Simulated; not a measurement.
`CC(C)(F)S` + H₂ → `CC(C)S` + H–F  (hydrogenolysis of a C–F bond)

Gas-phase electronic energies from the program, PBE0-D4/def2-TZVP geometries. CCSD(T)/CBS adds triple-zeta CCSD(T) − MP2 to the extrapolated MP2 energy (def2 sets, frozen cores). This one scheme is used for every species. DFT in def2-TZVPP. B3LYP here is the variant with VWN-RPA as its local correlation; programs differ in this. Each species was taken in one conformer, which may not be the lowest.

| level | ΔE (kJ/mol) | difference from CCSD(T)/CBS |
| --- | --- | --- |
| PBE-D4 | -77.8 | 12.7 |
| r2SCAN-D4 | -72.7 | 17.8 |
| PBE0-D4 | -86.2 | 4.3 |
| B3LYP-D4 | -78.9 | 11.6 |
| ωB97X-V | -76.8 | 13.7 |
| ωB97M-V | -78.6 | 11.9 |
| B2PLYP | -85.1 | 5.4 |
| PBE | -79.5 | 11.0 |
| r2SCAN | -73.2 | 17.3 |
| PBE0 | -87.6 | 2.9 |
| B3LYP | -81.5 | 9.0 |
| HF/def2-TZVPP | -90.5 | 0.0 |
| MP2/def2-TZVPP | -95.4 | -4.9 |
| SCS-MP2/def2-TZVPP | -91.4 | -0.9 |
| CCSD/def2-TZVPP | -92.1 | -1.6 |
| CCSD(T)/def2-TZVPP | -88.7 | 1.8 |
| HF/def2-QZVPP | -91.0 | -0.5 |
| MP2/def2-QZVPP | -96.7 | -6.2 |
| SCS-MP2/def2-QZVPP | -93.0 | -2.5 |
| HF/CBS(def2) | -91.1 | -0.6 |
| MP2/CBS(def2) | -97.3 | -6.8 |
| CCSD/CBS(def2) | -94.0 | -3.5 |
| CCSD(T)/CBS | -90.5 | 0 |

Largest T1 diagnostic among the species: 0.011.

From PBE to PBE0 (25 % exact exchange), in def2-TZVPP and without D4, ΔE moves by −8.2 kJ/mol.

CCSD(T)/CBS has its own doubt, a few kJ/mol and more with outer-core shells, so smaller differences from it don't rank the levels.

Wall times of runs on species here (2 to 12 atoms): B97M-V/def2-TZVPP single point (3 runs), 0.15 to 4.6 s each; PBE0-D4/def2-TZVP vibrational analysis (3 runs), 0.15 to 93 s each; wB97X-V/def2-TZVPP single point (4 runs), 0.15 to 7.5 s each; CCSD(T)/def2-TZVPP single point (4 runs), 0.1 s to 3.2 min each. They ran on 2 to 4 threads of Arm Neoverse V2 (where recorded). Some hosts were shared, so the times are rough. The program was a development build.
